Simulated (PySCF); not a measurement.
Ranking problems on computed properties.

All species are isolated and taken at one optimised geometry, non-relativistic unless stated; the electronic structure was computed with PySCF and density fitting.

Dipoles, sizes and rotational constants follow the conformer. The torsions of the flexible species, by atom-mapped SMILES:
- `[O:1]=[C:2]([F:3])[C@H:4]1[CH2:5][C@H:6]([SiH3:7])[CH2:8]1`: O1–C2–C4–C5 -9°
- `[NH2:1][SiH2:2][SiH3:3]`: H–N1–Si2–Si3 173°, H–N1–Si2–Si3 -49°
- `[F:1][CH2:2][c:3]1[n:4][cH:5][n:6][s:7]1`: F1–C2–C3–N4 180°
- `[CH3:1][O:2][C:3](=[O:4])[C:5](=[O:6])[O:7][SiH3:8]`: C1–O2–C3–O4 2°, O2–C3–C5–O6 32°, C3–C5–O7–Si8 -177°
- `[CH2:1]=[CH:2]/[CH:3]=[P:4]\[PH2:5]`: C1–C2–C3–P4 176°, H–P5–P4–C3 -179°, H–P5–P4–C3 -87°
- `[CH3:1][C:2](=[O:3])[n:4]1[cH:5][c:6]([CH3:7])[n:8][n:9]1`: C1–C2–N4–C5 180°
- `[CH3:1][C:2](=[O:3])[c:4]1[cH:5][n:6]([CH3:7])[n:8][n:9]1`: C1–C2–C4–C5 -179°
- `[CH3:1][CH2:2][C:3]1=[CH:4][C@H:5]1[SiH3:6]`: C1–C2–C3–C4 1°
- `[CH3:1][C:2]([CH3:3])([CH3:4])[NH:5][CH:6]=[O:7]`: C1–C2–N5–C6 60°, C2–N5–C6–O7 0°

(1) Rank by HOMO–LUMO gap, highest first (B3LYP/def2-SVPD at GFN2-xTB geometries).
A. `N[SiH2][SiH3]` (H7NSi2)
B. `CCl` (CH3Cl)
C. `C([SiH3])#CC` (C3H6Si)
D. `C1[C@H](C[C@@H]1[SiH3])C(=O)F` (C5H9FOSi)
E. `FCC1=NC=NS1` (C3H3FN2S)

(2) Rank by electronic spatial extent ⟨r²⟩ about the centre of nuclear charge, highest first (B3LYP/def2-SVPD at GFN2-xTB geometries).
A. `C=C/C=P\P` (C3H6P2)
B. `FCc1ncns1` (C3H3FN2S)
C. `CC(=O)n1cc(C)nn1` (C5H7N3O)
D. `COC(=O)C(=O)O[SiH3]` (C3H6O4Si)
E. `O=C(F)[C@H]1C[C@H]([SiH3])C1` (C5H9FOSi)
F. `CC#C[SiH3]` (C3H6Si)
G. `N[SiH2][SiH3]` (H7NSi2)
H. `CCl` (CH3Cl)

(3) By how much do the two ends of that ranking differ?

(4) Rank by smallest rotational constant, highest first (GFN2-xTB).
A. `CC(=O)c1cn(C)nn1`
B. `N[SiH2][SiH3]`
C. `CC(C)(C)NC=O`
D. `CCC1=C[C@H]1[SiH3]`
E. `FCc1ncns1`

(5) Rank by HOMO energy, lowest first (B3LYP/def2-SVPD at GFN2-xTB geometries).
A. `CC#C[SiH3]`
B. `O=C(F)[C@H]1C[C@H]([SiH3])C1`
C. `CCC1=C[C@H]1[SiH3]`
D. `CC(=O)c1cn(C)nn1`

(6) Rank by static isotropic polarisability, lowest first (B3LYP/def2-SVPD at GFN2-xTB geometries).
A. `C(=C)/C=P\P` (C3H6P2)
B. `CCC1=C[C@H]1[SiH3]` (C5H10Si)
C. `[SiH3]C1C=C1` (C3H6Si)
D. `CC(=O)c1cn(C)nn1` (C5H7N3O)
E. `FCC1=NC=NS1` (C3H3FN2S)
F. `COC(=O)C(=O)O[SiH3]` (C3H6O4Si)
G. `CCl` (CH3Cl)

(7) Give the two extremes of that set as polarisability volumes in Å³.

(8) Rank by lowest singlet excitation, lowest first (TDDFT B3LYP/def2-SVPD at GFN2-xTB geometries).
A. `CCC1=C[C@H]1[SiH3]` (C5H10Si)
B. `O=C(F)[C@H]1C[C@H]([SiH3])C1` (C5H9FOSi)
C. `ClC` (CH3Cl)
D. `[SiH3]C1C=C1` (C3H6Si)
E. `n1c(C)cn(n1)C(=O)C` (C5H7N3O)

(9) By how much do the two ends of that ranking differ?

Answers

(1) B (8.37 eV), C (7.63 eV), D (7.37 eV), A (6.69 eV), E (6.16 eV).

(2) E (1487 bohr²), D (1469 bohr²), C (1267 bohr²), A (828 bohr²), B (795 bohr²), F (609 bohr²), G (466 bohr²), H (131 bohr²).

(3) By 1356 bohr², between `O=C(F)[C@H]1C[C@H]([SiH3])C1` and `CCl` (chloromethane).

(4) B (2.982 GHz), C (1.872 GHz), E (1.374 GHz), D (1.236 GHz), A (0.871 GHz).

(5) B (-8.32 eV), A (-7.44 eV), D (-7.20 eV), C (-6.39 eV).

(6) G (29.2 au), C (60.6 au), E (64.9 au), F (76.0 au), D (83.8 au), B (86.7 au), A (100.2 au).

(7) `CCl` (chloromethane): 4.33 Å³; `C=C/C=P\P`: 14.85 Å³.

(8) E (4.33 eV), D (5.41 eV), A (5.58 eV), B (5.96 eV), C (7.16 eV).

(9) By 2.83 eV, between `CCl` (chloromethane) and `CC(=O)n1cc(C)nn1`.

Time and hardware: 12 timed runs behind this (inputs of 5 to 18 atoms) took 1.8 s to 1.9 min of wall time each (median 33 s), on one thread of various Arm Neoverse and Intel Xeon processors (where recorded). Some hosts were shared, so the times are rough.
